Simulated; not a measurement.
C5H8 can be A, `C1C[C@H]2C[C@@H]12`, or B, `C=C1CC1C`.

Gas-phase electronic energies from the program, PBE0-D4/def2-TZVP geometries. CCSD(T)/CBS is the MP2 limit (def2-TZVPP, def2-QZVPP) plus CCSD(T) − MP2 in def2-TZVPP, frozen cores. DFT in def2-TZVPP. B3LYP here is the variant with VWN-RPA as its local correlation; programs differ in this.

(1) Which is lower in electronic energy at CCSD(T)/CBS, and by how much? (Estimate.)

(2) Give E(B) − E(A) in kcal/mol with B2PLYP, HF/def2-TZVPP, ωB97M-V, CCSD/def2-TZVPP, PBE0-D4, B3LYP, CCSD(T)/def2-TZVPP. (Estimate.)

Largest T1 diagnostic: 0.010.

## Answers

(1) Computed: A, by 3.0 kcal/mol.

(2) The program gave: B2PLYP 0.4, HF/def2-TZVPP -1.0, ωB97M-V 3.7, CCSD/def2-TZVPP 3.3, PBE0-D4 4.8, B3LYP -2.1, CCSD(T)/def2-TZVPP 3.2. The order is the other way round with HF/def2-TZVPP, B3LYP.

In def2-TZVPP, CCSD(T) changes the Hartree–Fock value by +4.2 kcal/mol (the triples alone add −0.1 kcal/mol) and MP2 changes it by +6.4 kcal/mol. From PBE to PBE0 (25 % exact exchange), in def2-TZVPP and without D4, E(B) − E(A) moves by +2.7 kcal/mol.

Wall times of runs on species here (13 atoms): PBE0-D4/def2-TZVPP single point (2 runs), 2.7 to 4.5 s each; CCSD(T)/def2-TZVPP single point (2 runs), 60 s to 2.9 min each. They ran on 4 threads of Arm Neoverse V1. The hosts were shared with other jobs. The program was a development build.
